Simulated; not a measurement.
Ideal-gas functions of `[OH][Al][OH]` radical at 600 K and 1 bar, from a frequency run at PBE0-D4/def2-TZVP.

Molar mass 61.0 g/mol, point group Cs (symmetry number 1), electronic degeneracy 2, moments of inertia 12.635, 76.381, 89.016 u Å². Harmonic wavenumbers (cm⁻¹, unscaled): 215, 296, 325, 599, 619, 771, 902, 3922, 3954.

Use S(trans) = R[1.5 ln M + 2.5 ln T − 1.1517]; rotational temperatures θ = 24.2544 K / I; S(rot) = R[ln(√π/σ · √(T³/θAθBθC)) + 1.5]; for each mode x = 1.438777 ν̃/T, S = R[x/(eˣ − 1) − ln(1 − e⁻ˣ)] and H = RT x/(eˣ − 1); 1 cm⁻¹ = 0.0119627 kJ/mol; R = 8.31446 J/(mol·K).

By hand: the entropy, in J/(mol·K).

Translation 174.7. Rotation: θ = 1.9196, 0.3175, 0.2725 K, giving 104.5. Vibration, mode by mode: 13.91, 11.34, 10.59, 5.98, 5.75, 4.30, 3.35, 0.01, 0.01, in all 55.2. Electronic 5.8. Sum 340.2 J/(mol·K).

By hand: H − E and G − E in kJ/mol, counted from the electronic energy.

Zero-point energy ½ × 11603 × 0.0119627 = 69.4; thermal vibration 18.1; translation, rotation and pV give 4 RT = 20.0. H − E = 107.5 kJ/mol, and G − E = 107.5 − 600 × 340.2/1000 = -96.6 kJ/mol.

Vibration gives 16 % of the entropy. The sum counts one conformer and one mirror image; others add a mixing term.

Wall-clock times of runs on this molecule (5 atoms): PBE0-D4/def2-TZVP relaxation, 26 s; PBE0-D4/def2-TZVP vibrational analysis, 59 s. They ran on 2 threads (processor not recorded). The program was a development build.
